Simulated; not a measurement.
## Match the barriers

Saddle point of CH6N2O2, singlet (CH₃NO₂ ([NH2][C]([O])[OH]) + NH₃ → CH₃NO₂ ([NH2][C]([O])[OH]) + NH₃; bonds formed: H1–N7, O5–H6; bonds broken: H1–O2, H6–N7), PBE0-D4/def2-TZVP structure:

```
atom    x (Å)    y (Å)    z (Å)
  H1  -0.9111   0.1461  -1.0022
  O2  -0.6462  -0.9636  -0.1000
  C3   0.2935  -0.5321   0.6350
  N4   0.7351  -1.3488   1.6310
  O5   0.8397   0.6082   0.5303
  H6   0.1168   1.2336  -0.5661
  N7  -0.6795   1.1845  -1.3520
  H8   1.5784  -1.0965   2.1115
  H9   0.4352  -2.3058   1.6266
 H10  -0.3276   1.2314  -2.2987
 H11  -1.4343   1.8432  -1.2154
```

Program: an electronic-structure code. Basis: def2-TZVPP, with def2-QZVPP for the basis limit. Cores are frozen in the correlated methods. Extrapolation: Hartree–Fock as exp(−7.88 √X), correlation as X^−2.97. Four methods, as single points on the PBE0-D4 structures, gave these electronic barriers from the start structure: 0.101, 0.429, 0.545, 0.887 eV.

(1) The methods were, in alphabetical order, CCSD(T), HF, PBE0-D4, SPW92. Which gave which? (Judge from chemistry; the calculation decides.)

T1 diagnostic: at most 0.015.

Answers

(1) The calculation gives: SPW92 0.101; PBE0-D4 0.429; CCSD(T) 0.545; HF 0.887 eV. For comparison, CCSD(T) at an estimated basis limit (MP2 extrapolated from triple and quadruple zeta, plus CCSD(T) − MP2 in triple zeta) gives 0.529 eV.

Labels in which every atom is bracketed show which atoms are joined, not bond orders.

For scale, one of the runs: CCSD(T)/def2-TZVPP, 239 basis functions, launched by `dft run in.yaml --threads 4 --pin off --events-out ev --progress --plain --max-ram 9574MiB`. Time: 3 min of wall clock on 4 CPU threads of an Arm Neoverse V1; the host was shared. Peak host memory: 5 GiB.
